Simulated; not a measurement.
Reaction: C2H6N (SMILES [CH2]CN, doublet) → C2H6N (SMILES N([CH2])C, doublet)
Each species at its own B3LYP-D3(BJ)/def2-TZVP minimum, one conformer.

Quantity: isomerisation energy (enthalpy at 298 K, B3LYP-D3(BJ) rigid-rotor harmonic-oscillator terms), in kJ/mol. Open shells are spin-unrestricted; no spin-orbit coupling. CBS(X,Y): correlation extrapolated as X^-3, Hartree-Fock from the larger set. A bracket is a step between two methods taken in the basis named. Functionals run without relativity, which enters their misses. Double hybrids freeze cores in their MP2 part. '+ core + X2C': CCSD(T) terms for core correlation (cc-pwCVTZ) and scalar relativity (cc-pVTZ-DK).

CCSD(T)/CBS(cc-pVTZ,cc-pVQZ) + [CCSDT(Q) - CCSD(T)]/cc-pVDZ + core + X2C gives -5.3 kJ/mol.

Problem. How far off this value is PBE/def2-TZVPD, in which direction, and which of these levels come nearer: r2SCAN/def2-TZVPD, PBE0/def2-TZVPD, wB97M-V/def2-TZVPD, B2PLYP/def2-TZVPD, CCSD(T)/CBS(cc-pVTZ,cc-pVQZ) + core + X2C?

Solution. PBE gives -12.7 kJ/mol, 7.4 kJ/mol below it. Differences of the others: r2SCAN/def2-TZVPD -0.6; PBE0/def2-TZVPD -5.1; wB97M-V/def2-TZVPD -5.8; B2PLYP/def2-TZVPD -5.8; CCSD(T)/CBS(cc-pVTZ,cc-pVQZ) + core + X2C -0.2 kJ/mol. Nearer than PBE: r2SCAN/def2-TZVPD, PBE0/def2-TZVPD, wB97M-V/def2-TZVPD, B2PLYP/def2-TZVPD, CCSD(T)/CBS(cc-pVTZ,cc-pVQZ) + core + X2C.
